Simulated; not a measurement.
The cluster C₆H₁₁, relaxed as a doublet with UKS PBE0-D4/def2-SVP, starting from the GFN2-xTB geometry. Force threshold 0.02 eV/Å.

The relaxation made no stability test and no search for a lower SCF solution. Another isomer (doublet) lies 1.12 eV lower at PBE0-D4/def2-TZVP; other spin states weren't run for this one.

Start:

```xyz
17

C    -0.466    0.092   -1.181
C    -0.478    0.970    0.124
C     0.464   -0.028    0.811
C    -0.034   -0.610    2.122
C     0.174    0.711   -2.334
C     0.377   -0.953   -0.414
H    -0.164   -1.877   -0.221
H    -1.464    1.030    0.579
H    -0.411    1.178   -3.103
H     0.600   -1.436    2.436
H     1.467    0.379    0.953
H    -1.470   -0.251   -1.440
H    -1.052   -0.979    2.013
H     1.327   -1.191   -0.886
H    -0.083    1.974   -0.010
H     1.238    0.843   -2.353
H    -0.024    0.148    2.904
```

| step | energy (eV) | largest force component (eV/Å) | SCF passes |
| --- | --- | --- | --- |
| 1 | -6387.2473 | 0.738 | 19 |
| 2 | -6387.3017 | 0.215 | 21 |
| 3 | -6387.3078 | 0.052 | 21 |
| 4 | -6387.3100 | 0.031 | 18 |
| 5 | -6387.3107 | 0.016 | 14 |
| 6 | -6387.3141 | 0.157 | 18 |
| 7 | -6387.3143 | 0.315 | 17 |
| 8 | -6387.3222 | 0.157 | 20 |
| 9 | -6387.3292 | 0.036 | 18 |
| 10 | -6387.3327 | 0.093 | 18 |
| 11 | -6387.3331 | 0.039 | 21 |
| 12 | -6387.3333 | 0.007 | 14 |

Force components are those of the run's own axes.

End:

Cartesian coordinates in Å:
```
C -0.4942 0.1094 -1.2587
C -0.6833 0.8744 0.0958
C 0.3767 -0.0437 0.7341
C 0.1721 -0.5304 2.1510
C 0.3997 0.7790 -2.2277
C 0.1687 -1.0248 -0.4365
H -0.5605 -1.8086 -0.1756
H -1.6849 0.6872 0.5163
H -0.0085 1.4042 -3.0258
H 0.9350 -1.2729 2.4353
H 1.3698 0.4290 0.6449
H -1.4445 -0.1575 -1.7493
H -0.8160 -1.0062 2.2655
H 1.0571 -1.5076 -0.8730
H -0.4980 1.9593 0.0935
H 1.4814 0.8098 -2.0636
H 0.2293 0.2992 2.8739
```

By distances, no bond broke or formed. The bond that changes most is C1–C5, from 1.46 to 1.48 Å (atoms count from 1).

The force fell under the threshold at step 5, but the optimiser went on and released 0.023 eV more. No frequencies were taken in this run, so the end may be a saddle point.

It took 43 s on 4 threads of Arm Neoverse V1 on a shared host.
